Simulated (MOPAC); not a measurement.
# C5H8 (SMILES C#CCCC) at PM3

Aim: the adiabatic ionisation energy of C5H8 at PM3, from 2 runs. 

The calculation is run with MOPAC 23.2.5.

1 further run of the same task is left out (set aside as unsound or not needed).

## Step 1: The system as given

C5H8: 13 atoms, total charge 0, spin state singlet. SMILES: `C#CCCC`. All atoms were displaced at random from a relaxed shape. The run starts from this shape.

Bond lengths: C1–C2 1.204 Å, C2–C3 1.421 Å, C3–C4 1.535 Å, C4–C5 1.504 Å, C1–H6 1.047 Å, C3–H7 1.101 Å, C3–H8 1.104 Å, C4–H9 1.089 Å, C4–H10 1.106 Å, C5–H11 1.083 Å, C5–H12 1.088 Å, C5–H13 1.107 Å. Some angles: C1–C2–C3 179.4°, C2–C3–C4 112.1°, C3–C4–C5 111.9°, C2–C1–H6 179.3°, C2–C3–H7 109.2°, C2–C3–H8 109.3°, C4–C3–H7 110.4°, C4–C3–H8 108.7°, C3–C4–H9 108.7°, C3–C4–H10 107.7°.

## Step 2: A geometry optimisation at PM3

Input file run.mop:

```
PM3 DISP EF PRECISE CYCLES=300 GRADIENTS GNORM=0.01 AUX(PRECISION=6) THREADS=1
C5H8

C     -1.806631     2.105703     1.116347
C     -0.963020     1.261239     0.955480
C      0.021929     0.254226     0.765423
C      0.036096    -0.274131    -0.675716
C      1.082703    -1.336630    -0.873372
H     -2.540155     2.836883     1.269326
H     -0.161081    -0.568768     1.474190
H      1.017860     0.668881     1.000750
H      0.215401     0.559987    -1.352478
H     -0.967136    -0.685315    -0.892996
H      1.071514    -1.710404    -1.890033
H      2.078861    -0.945408    -0.676439
H      0.919400    -2.208816    -0.212154
```

Command:

```bash
$ mopac run.mop
```

run.out, cut to the lines that bear on the results:

```text
MOPAC v23.2.5
PM3 CALCULATION RESULTS
[...]
 *  GNORM      - EXIT WHEN GRADIENT NORM DROPS BELOW 0.010
[...]
           Empirical Formula: C5 H8  =    13 atoms
      MOLECULAR POINT GROUP   :   Cs
[...]
 CYCLE:     1 TIME:   0.004 TIME LEFT:  2.00D  GRAD.:    81.434 HEAT:  31.25842
[...]
 CYCLE:    57 TIME:   0.000 TIME LEFT:  2.00D  GRAD.:     0.007 HEAT:  30.17686
[...]
     SCF FIELD WAS ACHIEVED
[...]
                              SUM =         30.17686 KCAL/MOL = FINAL HEAT OF FORMATION
          TOTAL ENERGY            =       -714.55487 EV
          ELECTRONIC ENERGY       =      -2676.13880 EV
          CORE-CORE REPULSION     =       1961.58393 EV
          COSMO AREA              =        126.77 SQUARE ANGSTROMS
          COSMO VOLUME            =        111.76 CUBIC ANGSTROMS
          GRADIENT NORM           =          0.00741          =       0.00205 PER ATOM
          IONIZATION POTENTIAL    =         10.759200 EV
          HOMO LUMO ENERGIES (EV) =        -10.759  1.888
          NO. OF FILLED LEVELS    =         14
          MOLECULAR WEIGHT        =         68.1182         POINT GROUP:  Cs
[...]
                             CARTESIAN COORDINATES
   1    C       -1.801550457     2.102234465     1.121968588
   2    C       -0.972512687     1.263263124     0.954438683
   3    C        0.031314422     0.249791860     0.758371012
   4    C        0.027016532    -0.273162224    -0.673703154
   5    C        1.083121653    -1.337740709    -0.867036604
   6    H       -2.541705247     2.851596449     1.272487991
   7    H       -0.148642027    -0.576257620     1.475979828
   8    H        1.023209732     0.673337193     1.016158107
   9    H        0.194938476     0.562424078    -1.380983663
  10    H       -0.972627155    -0.678876615    -0.924222332
  11    H        1.082146012    -1.715568009    -1.897353460
  12    H        2.090362877    -0.952230019    -0.659802871
  13    H        0.919711005    -2.196602267    -0.202383833
[...]
              NET ATOMIC CHARGES AND DIPOLE CONTRIBUTIONS
  ATOM NO.   TYPE          CHARGE      No. of ELECS.   s-Pop       p-Pop
    1          C          -0.190048        4.1900     1.21069     2.97936
    2          C          -0.184607        4.1846     1.21323     2.97137
    3          C           0.045377        3.9546     1.11644     2.83818
    4          C          -0.097431        4.0974     1.15800     2.93943
    5          C          -0.110424        4.1104     1.13843     2.97199
    6          H           0.195550        0.8045     0.80445
    7          H           0.058530        0.9415     0.94147
    8          H           0.058520        0.9415     0.94148
    9          H           0.054207        0.9458     0.94579
   10          H           0.054225        0.9458     0.94577
   11          H           0.039558        0.9604     0.96044
   12          H           0.038269        0.9617     0.96173
[...]
 DIPOLE           X         Y         Z       TOTAL
 POINT-CHG.     0.341    -0.377    -0.154     0.531
 HYBRID        -0.111     0.121     0.046     0.171
 SUM            0.230    -0.255    -0.108     0.360
[...]
 * JOB ENDED NORMALLY *
[...]
```

It took 0.12 s on 1 thread of Intel Xeon 6975P-C (Granite Rapids), shared host.

The path in brief:

| step | energy from the first frame kept (eV) | largest force (eV/Å) |
| --- | --- | --- |
| 0 | 0.0000 | 2.2011 |
| 3 | -0.0413 | 0.4580 |
| 6 | -0.0453 | 0.1938 |
| 9 | -0.0465 | 0.1024 |
| 12 | -0.0468 | 0.0301 |
| 15 | -0.0468 | 0.0148 |
| 18 | -0.0469 | 0.0037 |
| 21 | -0.0469 | 0.0026 |
| 24 | -0.0469 | 0.0024 |
| 27 | -0.0469 | 0.0016 |
| 30 | -0.0469 | 0.0017 |
| 33 | -0.0469 | 0.0011 |
| 36 | -0.0469 | 0.0017 |
| 39 | -0.0469 | 0.0008 |
| 42 | -0.0469 | 0.0004 |
| 45 | -0.0469 | 0.0005 |
| 48 | -0.0469 | 0.0003 |
| 51 | -0.0469 | 0.0003 |
| 54 | -0.0469 | 0.0004 |
| 56 | -0.0469 | 0.0002 |

After the run. Bond lengths: C1–C2 1.191 Å, C2–C3 1.440 Å, C3–C4 1.525 Å, C4–C5 1.512 Å, C1–H6 1.064 Å, C3–H7 1.109 Å, C3–H8 1.109 Å, C4–H9 1.108 Å, C4–H10 1.108 Å, C5–H11 1.097 Å, C5–H12 1.098 Å, C5–H13 1.098 Å. Some angles: C1–C2–C3 179.7°, C2–C3–C4 111.6°, C3–C4–C5 111.1°, C2–C1–H6 179.9°, C2–C3–H7 108.8°, C2–C3–H8 108.9°, C4–C3–H7 110.6°, C4–C3–H8 110.6°, C3–C4–H9 109.9°, C3–C4–H10 109.9°.

## Step 3: The doublet cation: a structure relaxation at PM3

Input file mol.mop:

```
PM3 GNORM=0.05 CYCLES=300 UHF DOUBLET CHARGE=1 DISP THREADS=1 AUX(PRECISION=6)
C5H8

C     -1.801550 +1     2.102234 +1     1.121969 +1
C     -0.972513 +1     1.263263 +1     0.954439 +1
C      0.031314 +1     0.249792 +1     0.758371 +1
C      0.027017 +1    -0.273162 +1    -0.673703 +1
C      1.083122 +1    -1.337741 +1    -0.867037 +1
H     -2.541705 +1     2.851596 +1     1.272488 +1
H     -0.148642 +1    -0.576258 +1     1.475980 +1
H      1.023210 +1     0.673337 +1     1.016158 +1
H      0.194938 +1     0.562424 +1    -1.380984 +1
H     -0.972627 +1    -0.678877 +1    -0.924222 +1
H      1.082146 +1    -1.715568 +1    -1.897353 +1
H      2.090363 +1    -0.952230 +1    -0.659803 +1
H      0.919711 +1    -2.196602 +1    -0.202384 +1
```

Command:

```bash
$ mopac mol.mop
```

mol.out, cut to the lines that bear on the results:

```text
MOPAC v23.2.5
PM3 CALCULATION RESULTS
[...]
 *  GNORM      - EXIT WHEN GRADIENT NORM DROPS BELOW 0.050
[...]
           Empirical Formula: C5 H8  =    13 atoms
      MOLECULAR POINT GROUP   :   Cs
[...]
 CYCLE:     1 TIME:   0.000 TIME LEFT:  2.00D  GRAD.:   226.491 HEAT:  273.0568
[...]
 CYCLE:    56 TIME:   0.000 TIME LEFT:  2.00D  GRAD.:     0.039 HEAT:  266.5680
[...]
     SCF FIELD WAS ACHIEVED
[...]
                              SUM =        266.56796 KCAL/MOL = FINAL HEAT OF FORMATION
          TOTAL ENERGY            =       -704.30398 EV
          ELECTRONIC ENERGY       =      -2657.83609 EV
          CORE-CORE REPULSION     =       1953.53211 EV
          COSMO AREA              =        127.52 SQUARE ANGSTROMS
          COSMO VOLUME            =        111.87 CUBIC ANGSTROMS
          GRADIENT NORM           =          0.03914          =       0.01085 PER ATOM
          IONIZATION POTENTIAL    =         16.069801 EV
          ALPHA SOMO LUMO (EV)    =        -16.141 -5.800
          BETA  SOMO LUMO (EV)    =        -16.070 -9.684
          NO. OF ALPHA ELECTRONS  =         14
          NO. OF BETA  ELECTRONS  =         13
          MOLECULAR WEIGHT        =         68.1182         POINT GROUP:  Cs
[...]
              NET ATOMIC CHARGES AND DIPOLE CONTRIBUTIONS
  ATOM NO.   TYPE          CHARGE      No. of ELECS.   s-Pop       p-Pop
    1          C           0.201092        3.7989     1.24860     2.55030
    2          C           0.003664        3.9963     1.23176     2.76457
    3          C           0.015285        3.9847     1.13824     2.84648
    4          C          -0.100139        4.1001     1.16061     2.93953
    5          C          -0.126079        4.1261     1.13928     2.98680
    6          H           0.237968        0.7620     0.76203
    7          H           0.194125        0.8059     0.80588
    8          H           0.194058        0.8059     0.80594
    9          H           0.092231        0.9078     0.90777
   10          H           0.092061        0.9079     0.90794
   11          H           0.081425        0.9186     0.91857
   12          H           0.057131        0.9429     0.94287
[...]
 DIPOLE           X         Y         Z       TOTAL
 POINT-CHG.    -2.320     3.278     2.985     5.003
 HYBRID        -0.120     0.208     0.256     0.350
 SUM           -2.439     3.485     3.241     5.348
[...]
 * JOB ENDED NORMALLY *
[...]
```

It took 0.12 s on 1 thread of Intel Xeon 6975P-C (Granite Rapids), shared host.

The path in brief:

| step | energy from the first frame kept (eV) | largest force (eV/Å) |
| --- | --- | --- |
| 0 | 0.0000 | 7.6417 |
| 3 | -0.2500 | 0.8873 |
| 6 | -0.2731 | 0.2348 |
| 9 | -0.2764 | 0.1790 |
| 12 | -0.2785 | 0.0863 |
| 15 | -0.2797 | 0.0391 |
| 18 | -0.2810 | 0.0284 |
| 21 | -0.2813 | 0.0085 |
| 24 | -0.2813 | 0.0071 |
| 27 | -0.2814 | 0.0041 |
| 30 | -0.2814 | 0.0035 |
| 33 | -0.2814 | 0.0034 |
| 36 | -0.2814 | 0.0018 |
| 39 | -0.2813 | 0.0118 |
| 42 | -0.2814 | 0.0011 |
| 45 | -0.2814 | 0.0019 |
| 48 | -0.2814 | 0.0022 |
| 51 | -0.2814 | 0.0010 |
| 54 | -0.2814 | 0.0017 |
| 55 | -0.2814 | 0.0011 |

After the run. Bond lengths: C1–C2 1.245 Å, C2–C3 1.390 Å, C3–C4 1.512 Å, C4–C5 1.513 Å, C1–H6 1.077 Å, C3–H7 1.141 Å, C3–H8 1.141 Å, C4–H9 1.111 Å, C4–H10 1.111 Å, C5–H11 1.099 Å, C5–H12 1.099 Å, C5–H13 1.099 Å. Some angles: C1–C2–C3 179.9°, C2–C3–C4 116.8°, C3–C4–C5 111.0°, C2–C1–H6 179.7°, C2–C3–H7 108.3°, C2–C3–H8 108.2°, C4–C3–H7 112.7°, C4–C3–H8 112.7°, C3–C4–H9 110.0°, C3–C4–H10 110.0°.

## Step 4: What came out

At PM3:

```
                                                               quantity           value
                                    run 1, PM3: total energy at the end    -26.25941 Eh
                                              run 1, PM3: dipole moment          0.36 D
                                                run 1, PM3: HOMO energy       -10.76 eV
                                                run 1, PM3: LUMO energy         1.89 eV
                                              run 1, PM3: HOMO–LUMO gap        12.65 eV
                                          run 1, PM3: heat of formation   30.2 kcal/mol
                                doublet cation: total energy at the end    -25.88269 Eh
                             doublet cation: HOMO energy (over α and β)       -16.07 eV
                             doublet cation: LUMO energy (over α and β)        -9.68 eV
                                      doublet cation: heat of formation  266.6 kcal/mol
                                                   doublet cation: ⟨S²⟩           0.781
adiabatic ionisation energy (to the doublet cation, no zero-point term)       10.251 eV
```

What this shows: The adiabatic ionisation energy (to the doublet cation, no zero-point term) is 10.25 eV (989 kJ/mol). The optimisation (run 1, PM3) took 56 steps and changed the energy by -0.047 eV. The optimisation (doublet cation) took 55 steps and changed the energy by -0.281 eV.
